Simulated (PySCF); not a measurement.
C3H5FO.
InChI=1S/C3H5FO/c1-3(4)5-2/h1H2,2H3

Method: EOM-IP-CCSD/aug-cc-pVDZ in PySCF, restricted Hartree–Fock reference, frozen core, non-relativistic, gas phase, PBE0-D3(BJ)/def2-SVP geometry.

Hartree–Fock orbital energies give these Koopmans values (eV): HOMO 9.35, HOMO-1 14.10, HOMO-2 14.42, HOMO-3 15.38, HOMO-4 16.38, HOMO-5 17.11, HOMO-6 17.67, HOMO-7 19.34.

**Question.** What vertical ionisation energies does EOM-IP-CCSD give?

**Answer.** 
| leading hole (HF orbital) | Koopmans (eV) | EOM-IP-CCSD (eV) | change (eV) | one-hole share |
| --- | --- | --- | --- | --- |
| HOMO | 9.35 | 8.91 | -0.44 | 0.96 |
| HOMO-1 | 14.10 | 12.61 | -1.49 | 0.94 |
| HOMO-2 | 14.42 | 12.84 | -1.58 | 0.95 |
| HOMO-3 | 15.38 | 14.19 | -1.19 | 0.95 |
| HOMO-4 | 16.38 | 14.74 | -1.64 | 0.95 |
| HOMO-5 | 17.11 | 15.40 | -1.71 | 0.95 |
| HOMO-6 | 17.67 | 15.72 | -1.95 | 0.94 |
| HOMO-7 | 19.34 | 17.31 | -2.03 | 0.94 |

**Question.** Does the order of the lines follow the orbital energies?

**Answer.** Yes, no two lines change places. The corrections run from -2.03 to -0.44 eV, with a mean of -1.50 eV over the 8 lines; no line lies above its Koopmans value. Koopmans values leave out both the relaxation of the orbitals and the change in correlation energy.

**Question.** At what kinetic energies would He II light (40.81 eV) eject these electrons?

**Answer.** 31.90 eV (HOMO), 28.20 eV (HOMO-1), 27.97 eV (HOMO-2), 26.62 eV (HOMO-3), 26.07 eV (HOMO-4), 25.41 eV (HOMO-5), 25.09 eV (HOMO-6), 23.50 eV (HOMO-7).

**Question.** What total energy has the lowest final state, and which wavelength reaches it?

**Answer.** E(CCSD) + ionisation energy = -291.66578 + 0.32733 = -291.33845 Eh, at the geometry of the initial state. The threshold wavelength is 1239.84 eV nm/8.91 eV = 139.2 nm.

One root was sought for each valence orbital with −ε under 21 eV, eight at most, so deeper holes and satellites are missing; no vibrational structure.

Shape of the structure used: `[CH2:1]=[C:2]([F:3])[O:4][CH3:5]`: C1–C2–O4–C5 180°.

One conformer stands for the species.

Time and hardware: the PySCF run behind this (10 atoms in its input) took 6.7 min of wall time on one thread of Arm Neoverse V2, with a peak memory of 3 GiB. The host was shared, so the time is rough.
